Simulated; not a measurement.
Spectroscopic constants of BeH, multiplicity 2 (the spin of the measured ground state).

| level | bond energy D_e (kcal/mol) |
|---|---|
| PBE/def2-TZVPP | 54.64 |
| B97M-V/def2-TZVPP | 52.47 |
| B3LYP/def2-TZVPP | 56.85 |
| PBE0/def2-TZVPP | 54.98 |
| BHLYP/def2-TZVPP | 56.50 |
| wB97X-V/def2-TZVPP | 54.17 |
| wB97M-V/def2-TZVPP | 49.80 |
| B2PLYP/def2-TZVPP | 54.68 |
| CCSD/aug-cc-pVTZ | 48.77 |
| CCSD/def2-TZVPP | 47.54 |
| CCSD/def2-QZVPP | 49.94 |
| CCSD/aug-cc-pV5Z | 49.63 |
| CCSD(T)/aug-cc-pVTZ | 49.11 |
| CCSD(T)/aug-cc-pV5Z | 50.00 |

The rows run from 47.54 (CCSD/def2-TZVPP) to 56.85 kcal/mol (B3LYP/def2-TZVPP). From aug-cc-pVTZ to aug-cc-pV5Z CCSD(T) changes by 0.89. The 8 functionals in def2-TZVPP without D3 or D4 span 7.04, from wB97M-V to B3LYP.

D_e counts from the fitted minimum to each atom's lowest state at the same level, without counterpoise.

Correlated levels freeze the inner cores; with def2 sets outer-core shells near the valence are correlated too.

Codes used: the program with Gaussian orbitals. Each number belongs to the level named beside it.
